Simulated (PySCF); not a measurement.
Gas-phase reaction: CH2CF2 + 2 CHF3 ⇌ 4 CHF2

Computed with PySCF and rigid-rotor harmonic-oscillator thermochemistry at 1 bar. † marks an energy on the PBE0/def2-TZVP geometry and frequencies; other levels use their own. CCSD(T) freezes the core. Open shells (unrestricted): CHF2 (multiplicity 2); the rest are closed-shell singlets. CHF2: computed as isolated molecules; such fragments, hydroxides, amides, oligomers or adducts are transient or little studied in the gas. CCSD(T) isn't extrapolated to the basis-set limit; its ΔH°(298 K) is 763.2 kJ in def2-SVP and 762.1 kJ in def2-TZVPP. The harmonic model lacks anharmonicity and excited electronic states, which grow with temperature; levels with a mode under 35 cm⁻¹ are left out.

| level | ΔE electronic, kJ | ΔH°(298 K), kJ | ΔS°(298 K), J/K | ΔG°(1000 K), kJ |
|---|---|---|---|---|
| CCSD(T)/def2-SVP† | 784 | 763 | 240 | 524 |
| HF/def2-TZVP† | 572 | 551 | 240 | 311 |
| M06-2X/def2-TZVP† | 781 | 760 | 240 | 520 |
| PBE/def2-SVP | 767 | 747 | 239 | 508 |
| PBE/def2-TZVP† | 739 | 718 | 240 | 478 |
| PBE0/def2-QZVP† | 737 | 716 | 240 | 477 |
| r2SCAN/def2-TZVP† | 720 | 699 | 240 | 459 |
ΔH° is lowest at HF/def2-TZVP† and highest at CCSD(T)/def2-SVP†. No reference value is set beside these.
